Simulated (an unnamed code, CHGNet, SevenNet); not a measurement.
## α-phase B: properties by level of theory

```tsv
level (code)	lattice parameter a (Å)	c axis length (Å)
CHGNet-r²SCAN (CHGNet)	4.919	12.562
SevenNet-l3i5 (SevenNet)	4.900	12.547
r²SCAN (unnamed code)	4.899	12.514
r²SCAN-D4 (unnamed code)	4.884	?
Hartree–Fock (unnamed code)	?	12.604
```

Task: Fill in the missing entries.

Result: 
- r²SCAN-D4 (unnamed code), c axis length (Å): 12.484
- Hartree–Fock (unnamed code), lattice parameter a (Å): 4.948

The unnamed code's density-functional and Hartree–Fock values are scalar-relativistic unless marked +SOC, with PAW data made under PBE.

Static lattice: no zero-point or thermal effects.
